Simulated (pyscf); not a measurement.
Thermochemistry of product channels of HO–Nb(Cl)(Cl)(Cl)–Cl + H atom (H•) on the doublet surface, in kcal/mol, from ωB97M-D3(BJ)/def2-TZVP energies (ideal gas, 1 atm, RRHO with modes under 100 cm⁻¹ raised to 100, one conformer, R ln 2 for chiral ones without a mode under 150 cm⁻¹). PySCF, gas phase, ωB97X-D3(BJ)/def2-SVP geometries.

```json
[
 {"products": "water (H₂O) + [Cl–Nb(Cl)(Cl)–Cl]•", "ΔE": "-43.3", "ΔH(298 K)": "-38.5", "ΔG(600 K)": "-45.9", "ΔG(900 K)": "-48.5"},
 {"products": "[O–Nb(Cl)(Cl)(Cl)–Cl]• + hydrogen (H₂)", "ΔE": "-10.3", "ΔH(298 K)": "-10.3", "ΔG(600 K)": "-13.3", "ΔG(900 K)": "-14.4"}
]
```

These are energies of the channels, which say nothing of barriers. Open-shell species with a d-block atom are single-reference here; other states, and whether the spin sits on metal or ligand, were not checked. Elements past Kr carry the def2 core potentials, without spin-orbit coupling.
